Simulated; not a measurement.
Relaxation of [AlF3]+ (intended: bonds Al1–F2, Al1–F3, Al1–F4; bond Al1-F2 stretched by 0.9 A). Method: PBE0/def2-TZVP, unrestricted.

Input:
```yaml
crystal:
  periodic: [false, false, false]
  atoms:
    - { symbol: Al, position_ang: [0.1911, 0.1187, -0.002] }
    - { symbol: F, position_ang: [-1.9596, -1.2166, 0.0204] }
    - { symbol: F, position_ang: [0.206, 1.6314, -0.6136] }
    - { symbol: F, position_ang: [1.5624, -0.5334, 0.5952] }
basis:
  gaussian: { orbitals: def2-TZVP }
hamiltonian:
  xc: pbe0
total_charge: 1
magnetization:
  spin_polarized: true
  initial_magnetization: 1
relax:
  f_tol: 0.004
  max_steps: 150
  escape_saddle: false
```

Output:

```
[...]
mean field -14732.41327442 eV, -541.4062018465 hartree, gradient 1.8e-5 eV, S^2 0.756577; 0 other end points of the search recorded, 0 dependent functions left out
the calculation of the forces begins
reference -14732.41329783 eV, -541.4062027067 hartree; 20, 19 occupied and 110, 111 virtual orbitals, 747 factors
relax step  10: F+E_penalty+E_count = -14732.41327442 eV  Δ(F+E_penalty+E_count) = +7.527e-3 eV  max|allowed force component| = 2.112e-1 eV/Å  Δτ_max = 0.0671 Å  (61 SCF iters, rejected (line search))
these checks for a lower state are left out or cut short: starts, cluster_reference, orbital_swaps, neighbouring_geometries, increment
integrals: 0.04 GiB planned
747 factors; their error is unknown
mean field: 0.52 GiB planned
mean field -14732.42330465 eV, -541.4065704507 hartree, gradient 2.6e-5 eV, S^2 0.756496; 0 other end points of the search recorded, 0 dependent functions left out
the calculation of the forces begins
reference -14732.42332807 eV, -541.4065713115 hartree; 20, 19 occupied and 110, 111 virtual orbitals, 747 factors
relax step  11: F+E_penalty+E_count = -14732.42330465 eV  Δ(F+E_penalty+E_count) = -2.503e-3 eV  max|allowed force component| = 1.223e-1 eV/Å  Δτ_max = 0.0335 Å  (64 SCF iters, accepted)
these checks for a lower state are left out or cut short: starts, cluster_reference, orbital_swaps, neighbouring_geometries, increment
integrals: 0.04 GiB planned
747 factors; their error is unknown
mean field: 0.52 GiB planned
mean field -14732.43661062 eV, -541.4070594359 hartree, gradient 2.3e-5 eV, S^2 0.756701; 0 other end points of the search recorded, 0 dependent functions left out
the calculation of the forces begins
reference -14732.43663408 eV, -541.4070602981 hartree; 20, 19 occupied and 110, 111 virtual orbitals, 747 factors
relax step  12: F+E_penalty+E_count = -14732.43661062 eV  Δ(F+E_penalty+E_count) = -1.331e-2 eV  max|allowed force component| = 5.307e-1 eV/Å  Δτ_max = 0.0753 Å  (70 SCF iters, accepted)
these checks for a lower state are left out or cut short: starts, cluster_reference, orbital_swaps, neighbouring_geometries, increment
integrals: 0.04 GiB planned
747 factors; their error is unknown
mean field: 0.51 GiB planned
mean field -14732.48358000 eV, -541.4087855289 hartree, gradient 1.2e-5 eV, S^2 0.757650; 0 other end points of the search recorded, 0 dependent functions left out
the calculation of the forces begins
reference -14732.48360361 eV, -541.4087863965 hartree; 20, 19 occupied and 110, 111 virtual orbitals, 747 factors
relax step  13: F+E_penalty+E_count = -14732.48358000 eV  Δ(F+E_penalty+E_count) = -4.697e-2 eV  max|allowed force component| = 1.309e0 eV/Å  Δτ_max = 0.1493 Å  (71 SCF iters, accepted)
these checks for a lower state are left out or cut short: starts, cluster_reference, orbital_swaps, neighbouring_geometries, increment
integrals: 0.04 GiB planned
747 factors; their error is unknown
mean field: 0.51 GiB planned
mean field evaluation 192: about -14732.0516 eV, gradient 8.2e0 eV
mean field -14732.54027924 eV, -541.4108691875 hartree, gradient 1.8e-5 eV, S^2 0.757221; 0 other end points of the search recorded, 0 dependent functions left out
the calculation of the forces begins
reference -14732.54030312 eV, -541.4108700653 hartree; 20, 19 occupied and 110, 111 virtual orbitals, 747 factors
relax step  14: F+E_penalty+E_count = -14732.54027924 eV  Δ(F+E_penalty+E_count) = -5.670e-2 eV  max|allowed force component| = 2.024e0 eV/Å  Δτ_max = 0.1917 Å  (55 SCF iters, accepted)
these checks for a lower state are left out or cut short: starts, cluster_reference, orbital_swaps, neighbouring_geometries, increment
integrals: 0.04 GiB planned
747 factors; their error is unknown
mean field: 0.52 GiB planned
mean field -14732.63534850 eV, -541.4143629184 hartree, gradient 1.6e-5 eV, S^2 0.756712; 0 other end points of the search recorded, 0 dependent functions left out
the calculation of the forces begins
reference -14732.63537234 eV, -541.4143637945 hartree; 20, 19 occupied and 110, 111 virtual orbitals, 747 factors
relax step  15: F+E_penalty+E_count = -14732.63534850 eV  Δ(F+E_penalty+E_count) = -9.507e-2 eV  max|allowed force component| = 1.079e0 eV/Å  Δτ_max = 0.0642 Å  (48 SCF iters, accepted)
these checks for a lower state are left out or cut short: starts, cluster_reference, orbital_swaps, neighbouring_geometries, increment
integrals: 0.04 GiB planned
747 factors; their error is unknown
mean field: 0.52 GiB planned
mean field -14732.65205482 eV, -541.4149768644 hartree, gradient 1.3e-5 eV, S^2 0.756371; 0 other end points of the search recorded, 0 dependent functions left out
the calculation of the forces begins
reference -14732.65207863 eV, -541.4149777394 hartree; 20, 19 occupied and 110, 111 virtual orbitals, 747 factors
relax step  16: F+E_penalty+E_count = -14732.65205482 eV  Δ(F+E_penalty+E_count) = -1.671e-2 eV  max|allowed force component| = 1.182e0 eV/Å  Δτ_max = 0.0367 Å  (47 SCF iters, accepted)
these checks for a lower state are left out or cut short: starts, cluster_reference, orbital_swaps, neighbouring_geometries, increment
integrals: 0.04 GiB planned
747 factors; their error is unknown
mean field: 0.52 GiB planned
mean field -14732.71979574 eV, -541.4174662972 hartree, gradient 2.1e-5 eV, S^2 0.756886; 0 other end points of the search recorded, 0 dependent functions left out
the calculation of the forces begins
reference -14732.71981945 eV, -541.4174671688 hartree; 20, 19 occupied and 110, 111 virtual orbitals, 747 factors
relax step  17: F+E_penalty+E_count = -14732.71979574 eV  Δ(F+E_penalty+E_count) = -6.774e-2 eV  max|allowed force component| = 9.157e-1 eV/Å  Δτ_max = 0.0803 Å  (45 SCF iters, accepted)
these checks for a lower state are left out or cut short: starts, cluster_reference, orbital_swaps, neighbouring_geometries, increment
integrals: 0.04 GiB planned
747 factors; their error is unknown
mean field: 0.52 GiB planned
mean field evaluation 224: about -14732.7267 eV, gradient 3.5e-5 eV
mean field -14732.72667341 eV, -541.4177190470 hartree, gradient 1.4e-5 eV, S^2 0.756597; 0 other end points of the search recorded, 0 dependent functions left out
the calculation of the forces begins
reference -14732.72669719 eV, -541.4177199211 hartree; 20, 19 occupied and 110, 111 virtual orbitals, 747 factors
relax step  18: F+E_penalty+E_count = -14732.72667341 eV  Δ(F+E_penalty+E_count) = -6.878e-3 eV  max|allowed force component| = 2.056e-1 eV/Å  Δτ_max = 0.0221 Å  (45 SCF iters, accepted)
these checks for a lower state are left out or cut short: starts, cluster_reference, orbital_swaps, neighbouring_geometries, increment
integrals: 0.04 GiB planned
747 factors; their error is unknown
mean field: 0.52 GiB planned
mean field -14732.72804463 eV, -541.4177694383 hartree, gradient 2.3e-5 eV, S^2 0.756720; 0 other end points of the search recorded, 0 dependent functions left out
the calculation of the forces begins
reference -14732.72806838 eV, -541.4177703114 hartree; 20, 19 occupied and 110, 111 virtual orbitals, 747 factors
relax step  19: F+E_penalty+E_count = -14732.72804463 eV  Δ(F+E_penalty+E_count) = -1.371e-3 eV  max|allowed force component| = 1.217e-2 eV/Å  Δτ_max = 0.0101 Å  (39 SCF iters, accepted)
these checks for a lower state are left out or cut short: starts, cluster_reference, orbital_swaps, neighbouring_geometries, increment
integrals: 0.04 GiB planned
747 factors; their error is unknown
mean field: 0.52 GiB planned
mean field -14732.72806069 eV, -541.4177700286 hartree, gradient 1.6e-5 eV, S^2 0.756728; 0 other end points of the search recorded, 0 dependent functions left out
the calculation of the forces begins
reference -14732.72808444 eV, -541.4177709016 hartree; 20, 19 occupied and 110, 111 virtual orbitals, 747 factors
relax step  20: F+E_penalty+E_count = -14732.72806069 eV  Δ(F+E_penalty+E_count) = -1.606e-5 eV  max|allowed force component| = 2.080e-3 eV/Å  Δτ_max = 0.0018 Å  (34 SCF iters, accepted)
integrals: 0.04 GiB planned
747 factors; their error is unknown
mean field: 0.52 GiB planned
mean field evaluation 256: about -14732.7281 eV, gradient 9.9e-4 eV
mean field -14732.72806069 eV, -541.4177700286 hartree, gradient 1.6e-5 eV, S^2 0.756728; 3 other end points of the search recorded, 0 dependent functions left out
the calculation of the forces begins
reference -14732.72808444 eV, -541.4177709016 hartree; 20, 19 occupied and 110, 111 virtual orbitals, 747 factors
Total energy: -14732.72808444 eV, -541.4177709016 hartree
Atom 0 at    -0.004010     0.259974    -0.107591 Å, force    -0.000547     0.002080    -0.000940 eV/Å
Atom 1 at    -0.984047    -1.092581     0.209219 Å, force    -0.000100    -0.000915     0.000339 eV/Å
Atom 2 at    -0.027575     1.726560    -0.714767 Å, force     0.000390    -0.000674     0.000350 eV/Å
Atom 3 at     1.015532    -0.893853     0.613140 Å, force     0.000257    -0.000491     0.000251 eV/Å
Dipole moment:     0.000812    -0.033886     0.014066 e Å
```

Vibrations at the relaxed geometry, end of the output:

```
these checks for a lower state are left out or cut short: stability, starts, cluster_reference, orbital_swaps, neighbouring_geometries, increment
integrals: 0.04 GiB planned
747 factors; their error is unknown
mean field: 0.52 GiB planned
mean field -14732.72805316 eV, -541.4177697520 hartree, gradient 2.2e-6 eV, S^2 0.756722; 0 other end points of the search recorded, 0 dependent functions left out
the calculation of the forces begins
reference -14732.72807676 eV, -541.4177706192 hartree; 20, 19 occupied and 110, 111 virtual orbitals, 747 factors
Total energy: -14732.72808844 eV, -541.4177710483 hartree
Atom 0 at    -0.004010     0.259974    -0.107591 Å, force    -0.000182     0.001846    -0.000753 eV/Å
Atom 1 at    -0.984047    -1.092581     0.209219 Å, force    -0.000102    -0.000899     0.000331 eV/Å
Atom 2 at    -0.027575     1.726560    -0.714768 Å, force     0.000284    -0.000611     0.000298 eV/Å
Atom 3 at     1.015532    -0.893853     0.613140 Å, force     0.000001    -0.000335     0.000124 eV/Å
Dipole moment:     0.000801    -0.033887     0.014064 e Å
Vibrations: 156.19 195.11 303.12 538.79 663.95 1082.03 cm⁻¹, zero-point energy 0.182206 eV
```

Outcome: the intended bonds are there; minimum. <S²> = 0.76. Bonds are judged by distance (1.2 times the sum of covalent radii, 1.32 for bridging hydrogen, 1.5 where pieces are held stiffly; atoms across a flat four-ring of two O, N, S or halogen bridges, and doubly bridged s-block atoms, are not joined).
